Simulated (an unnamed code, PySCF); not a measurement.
Complex: HCl (SMILES Cl) (first 2 atoms) with H2S (SMILES S); geometry from B3LYP-D3(BJ)/def2-TZVP.
(charge 0, multiplicity 1):
```xyz
5

Cl     0.55359     0.18616    -0.62661
H      0.47257     0.34889     0.66054
S      0.28024     0.42925     3.03908
H     -0.85093    -0.29505     3.01625
H      1.05026    -0.66217     3.18243
```

Counterpoise-corrected where a basis set is named; no monomer relaxation.

Frozen-core correlation. CBS: X⁻³ extrapolation of the correlation energy, Hartree–Fock from the larger set.

Run with the unnamed code with Gaussian orbitals; PySCF for the dispersion terms.

PBE/def2-TZVPPD gives -4.19 kcal/mol for the interaction energy.

Question: How do the other levels lie against it? Give each less PBE: PBE-D3(BJ)/def2-TZVPPD, r2SCAN/def2-TZVPPD, B3LYP/def2-TZVPPD, wB97M-V/def2-TZVPPD, B2PLYP/def2-TZVPPD, MP2/CBS(aug-cc-pV(T+d)Z, aug-cc-pV(Q+d)Z), CCSD(T)/CBS(aug-cc-pV(T+d)Z, aug-cc-pV(Q+d)Z).

Answer: PBE-D3(BJ)/def2-TZVPPD -0.82; r2SCAN/def2-TZVPPD 0.16; B3LYP/def2-TZVPPD 1.34; wB97M-V/def2-TZVPPD 0.80; B2PLYP/def2-TZVPPD 1.15; MP2/CBS(aug-cc-pV(T+d)Z, aug-cc-pV(Q+d)Z) 0.17; CCSD(T)/CBS(aug-cc-pV(T+d)Z, aug-cc-pV(Q+d)Z) 0.68 kcal/mol. 6 of 7 lie above PBE; the widest gap is to B3LYP/def2-TZVPPD.
